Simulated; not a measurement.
The input, for the program:

```yaml
crystal:
  periodic: [false, false, false]
  atoms:
    - {symbol: Si, position_ang: [0.000000, 0.000000, 4.309247]}
    - {symbol: Mg, position_ang: [0.000000, 0.000000, -1.299753]}
    - {symbol: H, position_ang: [0.000000, 0.000000, -3.009493]}
basis:
  gaussian: {orbitals: 6-31G}
magnetization: {spin_polarized: false, initial_magnetization: 1}
correlation: {method: ccsdtq, electrons: outside_noble_gas}
```

```sh
$ dft run in.yaml --threads 1 --pin off --events-out ev --progress --plain --max-ram 2393MiB
```

Log:

```
535 factors; integrals over basis functions are off by at most 7.5e-8 eV
mean field evaluation 1: about -13300.4834 eV, gradient 1.2e1 eV
mean field evaluation 2: about -13300.5073 eV, gradient 1.2e1 eV
mean field evaluation 4: about -13302.4567 eV, gradient 6.0e0 eV
mean field evaluation 8: about -13303.6482 eV, gradient 6.5e-2 eV
mean field evaluation 16: about -13302.4208 eV, gradient 6.0e0 eV
mean field evaluation 32: about -13300.4834 eV, gradient 1.2e1 eV
mean field evaluation 64: about -13303.6412 eV, gradient 1.9e-1 eV
mean field evaluation 96: about -13303.6045 eV, gradient 3.5e-6 eV
mean field evaluation 128: about -13303.6495 eV, gradient 8.8e-2 eV
mean field evaluation 160: about -13301.0339 eV, gradient 1.0e0 eV
...
mean field -13303.64679189 eV, -488.9000020661 hartree, gradient 1.1e-6 eV, S^2 0.750000; 16 other end points of the search recorded, 0 dependent functions left out
...
determinant -13303.64679189 eV, -488.9000020661 hartree, with singles and doubles -13305.39869825 eV, -488.9643834376 hartree
determinant -13303.60452844 eV, -488.8984489133 hartree, with singles and doubles -13305.36404005 eV, -488.9631097721 hartree
determinant -13302.86770872 eV, -488.8713712880 hartree, with singles and doubles -13305.92017156 eV, -488.9835472283 hartree
determinant -13301.52914740 eV, -488.8221800667 hartree, with singles and doubles -13305.39644612 eV, -488.9643006731 hartree
determinant -13301.09994150 eV, -488.8064070409 hartree, with singles and doubles -13303.04116273 eV, -488.8777456051 hartree
determinant -13300.92180446 eV, -488.7998606253 hartree, with singles and doubles -13302.93389595 eV, -488.8738036237 hartree
determinant -13300.89762940 eV, -488.7989722083 hartree, with singles and doubles -13302.88149079 eV, -488.8718777696 hartree
determinant -13300.42553574 eV, -488.7816230863 hartree, with singles and doubles -13303.18435688 eV, -488.8830078931 hartree
determinant -13300.40635110 eV, -488.7809180636 hartree, with singles and doubles -13301.84578908 eV, -488.8338164339 hartree
determinant -13303.64679189 eV, -488.9000020661 hartree, with singles and doubles -13305.43185309 eV, -488.9656018554 hartree
determinant -13302.86770872 eV, -488.8713712880 hartree, with singles and doubles -13306.53009116 eV, -489.0059613601 hartree
determinant -13301.52914740 eV, -488.8221800667 hartree, with singles and doubles -13306.32479295 eV, -488.9984167900 hartree
determinant -13302.58341372 eV, -488.8609236392 hartree, with singles and doubles -13305.89507009 eV, -488.9826247660 hartree
determinant -13302.58341372 eV, -488.8609236392 hartree, with singles and doubles -13306.53092269 eV, -489.0059919181 hartree
unrestricted determinant -13305.28344020 eV, -488.9601477823 hartree, S^2 1.7602
10 core orbitals not correlated: weight in the atoms' cores, before any rotation towards them, 1.000 or more for the frozen orbitals, at most 0.000 for the correlated occupied ones
reference -13302.86770872 eV, -488.8713712880 hartree; 4, 3 occupied and 14, 15 virtual orbitals, 535 factors
second order -1.96873653 eV of doubles, -0.00942841 eV of singles
...
cycle  77  -3.71163425 eV  change   -6.3e-4 eV  update   1.9e-4
cycle  78  -3.71182950 eV  change   -2.0e-4 eV  update   8.7e-5
cycle  79  -3.71217998 eV  change   -3.5e-4 eV  update   5.2e-5
cycle  80  -3.71215426 eV  change    2.6e-5 eV  update   6.1e-6
cycle  81  -3.71212559 eV  change    2.9e-5 eV  update   3.6e-6
cycle  82  -3.71216330 eV  change   -3.8e-5 eV  update   4.2e-6
cycle  83  -3.71215062 eV  change    1.3e-5 eV  update   2.5e-6
cycle  84  -3.71214986 eV  change    7.6e-7 eV  update   5.9e-7
cycle  85  -3.71215009 eV  change   -2.3e-7 eV  update   5.1e-7
cycle  86  -3.71214987 eV  change    2.2e-7 eV  update   1.9e-7
WARN: these amplitudes may be one of several solutions (largest doubles amplitude 0.73, level shift 3.62 eV)
Total energy: -13306.57985859 eV, -489.0077902794 hartree
```

The determinant lies 0.78 eV above the lowest one of its kind in the log. The T1 diagnostic is 0.115.

For the same geometry and basis full CI lies 0.2 meV higher. By full CI's occupations no single determinant describes the state well. The program flagged this run's energy as in doubt.

Ran on 1 thread of INTEL XEON PLATINUM 8581C, shared host: 48 s wall, 0.23 GiB peak host memory.

Hardware used for the timed run behind this: one thread of Intel Xeon Platinum 8581C. The machine was shared with other jobs. The program was a development build.
